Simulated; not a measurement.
C4H8O (`C=COCC`), relaxed with RKS PBE0-D4/def2-TZVP in the Gaussian-basis code of the program from a PBE-D4/def2-SVP geometry. The force threshold is 0.005 eV/Å; the program also tests the step.

The species carries charge 0 and has multiplicity 1.

Start:

```xyz
13

C    -2.145    0.385   -0.564
C    -0.979    0.753   -1.137
O     0.283    0.480   -0.729
C     0.433   -0.299    0.456
C     1.915   -0.487    0.719
H    -3.086    0.697   -1.036
H    -2.210   -0.215    0.354
H    -0.953    1.356   -2.060
H    -0.066    0.220    1.308
H    -0.083   -1.279    0.325
H     2.402   -1.012   -0.127
H     2.419    0.490    0.854
H     2.068   -1.089    1.637
```

| step | energy (eV) | largest force (eV/Å) | largest move (Å) |
| --- | --- | --- | --- |
| 1 | -6319.8150 | 0.600 | 0.000 |
| 2 | -6319.8728 | 0.159 | 0.039 |
| 3 | -6319.8770 | 0.025 | 0.010 |
| 4 | -6319.8770 | 0.013 | 0.002 |
| 5 | -6319.8770 | 0.003 | 0.001 |

End:

```xyz
13

C    -2.114    0.380   -0.555
C    -0.971    0.746   -1.128
O     0.283    0.476   -0.729
C     0.424   -0.296    0.449
C     1.894   -0.484    0.714
H    -3.044    0.686   -1.013
H    -2.168   -0.211    0.349
H    -0.955    1.340   -2.036
H    -0.068    0.222    1.282
H    -0.081   -1.261    0.312
H     2.374   -1.002   -0.118
H     2.389    0.480    0.851
H     2.038   -1.077    1.620
```

Run time 13 s (4 threads of a server CPU on a shared host); peak host memory 0.49 GiB.

Hardware for the timed run behind this: 4 threads of Arm Neoverse V1. The machine was shared, and the program was a development build.
